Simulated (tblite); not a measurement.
# C2H4FNO (SMILES [H]/N=C\OCF): GFN2-xTB

We compute a geometry optimisation of C2H4FNO. 

The calculation is run with tblite 0.8.0.

31 further runs of the same task are left out: 31 set aside as unsound or not needed.

## Step 1: The system as given

C2H4FNO has 9 atoms, charge 0, and is taken as a singlet. SMILES: `[H]/N=C\OCF`. The shape is that of a GFN2-xTB optimisation. This is one conformer, not always the lowest. The run starts from this shape.

Bond lengths: N1–C2 1.245 Å, C2–O3 1.351 Å, O3–C4 1.396 Å, C4–F5 1.349 Å, N1–H6 1.016 Å, C2–H7 1.084 Å, C4–H8 1.103 Å, C4–H9 1.103 Å. Some angles: N1–C2–O3 131.2°, C2–O3–C4 118.3°, O3–C4–F5 107.1°, N1–C2–H7 119.3°, O3–C2–H7 109.4°, C2–N1–H6 117.6°, O3–C4–H8 111.7°, O3–C4–H9 111.7°, F5–C4–H8 107.5°, F5–C4–H9 107.5°.

## Step 2: A structure relaxation at GFN2-xTB

start.xyz

```xyz
9
start geometry
N      0.196240     0.894710    -1.530130
C      0.971740     0.258290    -0.792320
O      0.757200    -0.401240     0.366750
C     -0.537290    -0.418640     0.888020
F     -0.497810    -1.146880     2.022740
H     -0.778140     0.953700    -1.249150
H      2.018230     0.178240    -1.064770
H     -1.246770    -0.911880     0.202540
H     -0.883390     0.593720     1.156310
```

job.py

```python
# GFN2-xTB geometry optimisation
import json
import numpy as np
from tblite.interface import Calculator
from tblite.interface import symbols_to_numbers
from scipy.optimize import minimize

symbols = list(map(str, np.loadtxt("start.xyz", skiprows=2, usecols=0, dtype=str, ndmin=1)))
numbers = np.array(symbols_to_numbers(symbols))
positions = np.loadtxt("start.xyz", skiprows=2, usecols=(1, 2, 3), ndmin=2) / 0.52917721

tb = Calculator("GFN2-xTB", numbers, positions, charge=0, uhf=0)
tb.set("verbosity", 0)
tb.set("accuracy", 0.01)
last, frames, energies, grads = [None], [], [], []

def fun(x):
    tb.update(x.reshape(-1, 3))
    last[0] = tb.singlepoint(last[0])
    return float(last[0].get('energy')), last[0].get('gradient').ravel()

def show(x):
    e, g = fun(x)
    frames.append(x.reshape(-1, 3).tolist())
    energies.append(e)
    grads.append(g.reshape(-1, 3).tolist())
    print(f"{len(energies) - 1:4d} {e:16.9f} {np.abs(g).max():12.3e} {np.linalg.norm(g):12.3e}")

print("step      energy/Eh       max grad     grad norm")
show(positions.ravel())
opt = minimize(fun, positions.ravel(), jac=True, method="BFGS", callback=show, options={"gtol": 3e-05, "maxiter": 500})
print("converged:", opt.success, "-", opt.message)
fun(opt.x)
res = last[0]
final = opt.x.reshape(-1, 3)
print("final geometry (angstrom)")
for s, p in zip(symbols, final * 0.529177210903):
    print(f"{s:<2} {p[0]:12.6f} {p[1]:12.6f} {p[2]:12.6f}")
print(f"E(total): {res.get('energy') * 627.5095:.8f} kcal/mol")
eps = np.atleast_2d(res.get("orbital-energies")) * 27.211386
occ = np.atleast_2d(res.get("orbital-occupations"))
filled = occ.sum(axis=0) if eps.shape[0] == 1 else occ[0]
homo = np.nonzero(filled > 0.5)[0].max()
print(f"HOMO {eps[0, homo]:.4f} eV")
if homo + 1 < eps.shape[1]:
    print(f"LUMO {eps[0, homo + 1]:.4f} eV, gap {eps[0, homo + 1] - eps[0, homo]:.4f} eV")
mu = res.get("dipole") * 2.541746
print(f"dipole: {np.linalg.norm(mu):.4f} D, components " + " ".join(f"{c:.4f}" for c in mu))
q = res.get("charges")
print("Charges:", " ".join(f"{s}{i + 1}={c:+.4f}" for i, (s, c) in enumerate(zip(symbols, q))))
out = {k: np.asarray(res.get(k)).tolist() for k in ("energy", "gradient", "charges", "dipole", "orbital-energies", "orbital-occupations")}
out.update(symbols=symbols, positions=(positions * 0.529177210903).tolist(), final=final.tolist(), frames=frames, step_energies=energies, grads=grads, success=bool(opt.success))
json.dump(out, open("results.json", "w"))
```

On the command line:

```bash
$ python job.py
```

The log of the run:

```text
step      energy/Eh       max grad     grad norm
   0    -18.010784741    2.602e-04    5.287e-04
   1    -18.010784836    1.805e-04    3.017e-04
   2    -18.010784873    4.378e-05    9.989e-05
   3    -18.010784885    3.256e-05    8.044e-05
   4    -18.010784897    3.532e-05    8.769e-05
   5    -18.010784906    3.261e-05    6.884e-05
   6    -18.010784911    1.722e-05    4.322e-05
converged: True - Optimization terminated successfully.
final geometry (angstrom)
N      0.196307     0.894817    -1.530242
C      0.971870     0.258435    -0.792094
O      0.757082    -0.401161     0.366834
C     -0.537188    -0.418631     0.887868
F     -0.497781    -1.146878     2.022672
H     -0.778026     0.953500    -1.249011
H      2.018083     0.178192    -1.064909
H     -1.246988    -0.911913     0.202672
H     -0.883349     0.593658     1.156200
E(total): -11301.93863408 kcal/mol
HOMO -11.2908 eV
LUMO -6.6115 eV, gap 4.6793 eV
dipole: 1.4230 D, components -1.3430 0.4439 -0.1557
Charges: N1=-0.3384 C2=+0.2123 O3=-0.2543 C4=+0.2529 F5=-0.2157 H6=+0.1504 H7=+0.0800 H8=+0.0564 H9=+0.0565
```

Wall time 1.4 s (1 thread of Intel Xeon at 2.50GHz (Skylake/Cascade Lake), shared host).

The path in brief:

| step | energy from the first frame kept (eV) | largest force (eV/Å) |
| --- | --- | --- |
| 0 | 0.0000 | 0.0185 |
| 1 | 0.0000 | 0.0105 |
| 2 | 0.0000 | 0.0026 |
| 3 | 0.0000 | 0.0022 |
| 4 | 0.0000 | 0.0022 |
| 5 | 0.0000 | 0.0018 |
| 6 | 0.0000 | 0.0011 |

## Step 3: Results

At GFN2-xTB:

| quantity | value |
| --- | --- |
| total energy at the end | -18.01078 Eh |
| dipole moment | 1.42 D |
| HOMO energy | -11.29 eV |
| LUMO energy | -6.61 eV |
| HOMO–LUMO gap | 4.68 eV |

What this shows: At the final geometry: Bond lengths: N1–C2 1.246 Å, C2–O3 1.351 Å, O3–C4 1.395 Å, C4–F5 1.349 Å, N1–H6 1.016 Å, C2–H7 1.084 Å, C4–H8 1.103 Å, C4–H9 1.103 Å. Some angles: N1–C2–O3 131.2°, C2–O3–C4 118.3°, O3–C4–F5 107.1°, N1–C2–H7 119.3°, O3–C2–H7 109.5°, C2–N1–H6 117.6°, O3–C4–H8 111.7°, O3–C4–H9 111.7°, F5–C4–H8 107.5°, F5–C4–H9 107.5°. The optimisation took 6 steps and changed the energy by -0.000 eV. Mulliken charges run from -0.34 on N1 to +0.25 on C4.
